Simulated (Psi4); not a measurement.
**BH3 (borane) at CCSD(T)/aug-cc-pVTZ (sweep point 9)**

What is the vertical ionisation energy of BH3 (borane) at CCSD(T)/aug-cc-pVTZ (sweep point 9)? 

Program for the calculation: Psi4 1.11.

1 further run of the same task is left out (set aside as unsound or not needed).

## Step 1: The molecule

BH3: 4 atoms, total charge 0, spin state singlet. SMILES: `B`. The coordinates come from a PBE0-D4/def2-TZVP relaxation.

Bond lengths: B1–H2 1.193 Å, B1–H3 1.193 Å, B1–H4 1.193 Å. Angles: H2–B1–H3 120.0°, H2–B1–H4 120.0°, H3–B1–H4 120.0°.

## Step 2: The energy at CCSD(T)/aug-cc-pVTZ (sweep point 9)

The input, bh3.inp:

```
memory 1600 MB

molecule geom {
  0 1
  B      0.02626719    -0.02853486    -0.00963760
  H      1.85608900     0.72130846     1.07487622
  H     -0.52194236    -2.21438107     0.08125822
  H     -1.25553404     1.40765699    -1.18466931
  units bohr
  symmetry c1
}

set {
  basis aug-cc-pVTZ
  puream true
  scf_type pk
  num_frozen_docc 1
}

energy_value, wavefunction = energy('ccsd(t)', return_wfn=True)
```

Command:

```console
psi4 -n 1 bh3.inp bh3.out
```

bh3.out:

```text
[...]
  Running in c1 symmetry.
[...]
  Nuclear repulsion =    7.418838237178044
[...]
  Multiplicity = 1
[...]
  Nalpha       = 4
  Nbeta        = 4
[...]
    Number of basis functions: 115
[...]
   @RHF iter   1:   -26.39121232302432   -7.45645e-01   8.50532e-04 ADIIS/DIIS
[...]
   @RHF iter   7:   -26.40025353203012   -3.99751e-11   4.97643e-09 DIIS
[...]
    Orbital Energies [Eh]
    ---------------------
    Doubly Occupied:
       1A     -7.613061     2A     -0.703677     3A     -0.497800
       4A     -0.497790
[...]
  @RHF Final Energy:   -26.40025353203012
   => Energetics <=
    Nuclear Repulsion Energy =              7.4188382371780444
    One-Electron Energy =                 -49.0135263544745854
    Two-Electron Energy =                  15.1944345852664178
    Total Energy =                        -26.4002535320301241
[...]
 Multipole Moments:
 ------------------------------------------------------------------------------------
     Multipole            Electronic (a.u.)      Nuclear  (a.u.)        Total (a.u.)
 ------------------------------------------------------------------------------------
 L = 1.  Multiply by 2.5417464519 to convert [e a0] to [Debye]
 Dipole X            :          0.0001064           -0.0000804            0.0000260
 Dipole Y            :         -0.0000944            0.0000804           -0.0000140
 Dipole Z            :         -0.0002294            0.0001608           -0.0000686
 Magnitude           :                                                    0.0000747
[...]
      * MP2 total energy                      =  -26.514960548156786
[...]
      * CCSD total energy                     =  -26.536459160209411
[...]
      * CCSD(T) total energy                  =  -26.539075879716545
[...]
```

Wall time 28 s (1 thread of Intel Xeon Platinum 8488C (Sapphire Rapids), shared host); peak memory 1.5 GiB.

## Step 3: The doublet cation

The input, input.in:

```
memory 1.6 GB

molecule m {
  1 2
  B      0.02626719    -0.02853486    -0.00963760
  H      1.85608900     0.72130846     1.07487622
  H     -0.52194236    -2.21438107     0.08125822
  H     -1.25553404     1.40765699    -1.18466931
  units au
  symmetry c1
}

set basis aug-cc-pVTZ
set reference uhf
set puream true
set scf_type pk
set num_frozen_docc 1
set maxiter 150

energy_value, wavefunction = energy('ccsd(t)', return_wfn=True)
```

Command:

```console
psi4 -i input.in -o input.out -n 1
```

input.out:

```text
[...]
  Running in c1 symmetry.
[...]
  Nuclear repulsion =    7.418838237178044
[...]
  Multiplicity = 2
[...]
  Nalpha       = 4
  Nbeta        = 3
[...]
    Number of basis functions: 115
[...]
   @UHF iter   1:   -25.89870441618221   -2.53137e-01   1.70530e-03 ADIIS/DIIS
[...]
   @UHF iter  19:   -25.94430255432578   -2.79947e-10   5.93815e-09 DIIS
[...]
   @S^2 Observed:                7.799170462E-01
[...]
    Orbital Energies [Eh]
    ---------------------
    Alpha Occupied:
       1A     -8.000166     2A     -1.110958     3A     -0.952708
       4A     -0.837226
    Alpha Virtual:
       5A     -0.232905     6A     -0.116809     7A     -0.088631
       8A     -0.084195     9A     -0.069266    10A     -0.061212
      11A     -0.058103    12A     -0.036394    13A     -0.017056
      14A     -0.015655    15A     -0.010270    16A     -0.005460
      17A     -0.003035    18A      0.044770    19A      0.062079
      20A      0.095450    21A      0.131279    22A      0.131887
      23A      0.133904    24A      0.136910    25A      0.145698
[...]
  @UHF Final Energy:   -25.94430255432578
   => Energetics <=
    Nuclear Repulsion Energy =              7.4188382371780444
    One-Electron Energy =                 -46.0486315802252406
    Two-Electron Energy =                  12.6854907887214203
    Total Energy =                        -25.9443025543257768
  UHF NO Occupations:
  HONO-2 :    2  A 1.9996383
  HONO-1 :    3  A 1.9852959
[...]
 Multipole Moments:
 ------------------------------------------------------------------------------------
     Multipole            Electronic (a.u.)      Nuclear  (a.u.)        Total (a.u.)
 ------------------------------------------------------------------------------------
 L = 1.  Multiply by 2.5417464519 to convert [e a0] to [Debye]
 Dipole X            :          0.0964466           -0.0000804            0.0963663
 Dipole Y            :          0.3870820            0.0000804            0.3871624
 Dipole Z            :         -0.0167466            0.0001608           -0.0165858
 Magnitude           :                                                    0.3993198
[...]
      * MP2 total energy                      =  -26.027983204394150
[...]
      * CCSD total energy                     =  -26.049484355367493
[...]
      * CCSD(T) total energy                     =  -26.051477658039264
[...]
```

It took 81 s on 1 thread of Intel Xeon Platinum 8488C (Sapphire Rapids), shared host; peak memory 1.5 GiB.

## Step 4: Results

At CCSD(T)/aug-cc-pVTZ (sweep point 9), 1 core orbital frozen:

| quantity | value |
| --- | --- |
| singlet BH3: total energy | -26.53908 Eh |
| singlet BH3: HOMO energy (Hartree–Fock orbitals) | -13.55 eV |
| singlet BH3: LUMO energy (Hartree–Fock orbitals) | 0.82 eV |
| singlet BH3: HOMO–LUMO gap (Hartree–Fock orbitals) | 14.37 eV |
| singlet BH3: correlation energy (1 core orbital frozen) | -138.8 mEh |
| singlet BH3: (T) correction | -2.62 mEh |
| singlet BH3: T1 diagnostic | 0.006 |
| doublet cation: total energy | -26.05148 Eh |
| doublet cation: HOMO energy (Hartree–Fock orbitals) (highest over α and β) | -21.89 eV |
| doublet cation: LUMO energy (Hartree–Fock orbitals) (lowest over α and β) | -11.38 eV |
| doublet cation: correlation energy (1 core orbital frozen) | -107.2 mEh |
| doublet cation: (T) correction | -1.99 mEh |
| doublet cation: ⟨S²⟩ of the reference determinant | 0.780 |
| doublet cation: T1 diagnostic | 0.023 |
| vertical ionisation energy (to the doublet cation) | 13.268 eV |

What this shows: Removing an electron at fixed nuclei costs 13.27 eV (306 kcal/mol). The triples (singlet BH3) make up 1.9 % of the correlation energy. The triples (doublet cation) make up 1.9 % of the correlation energy.
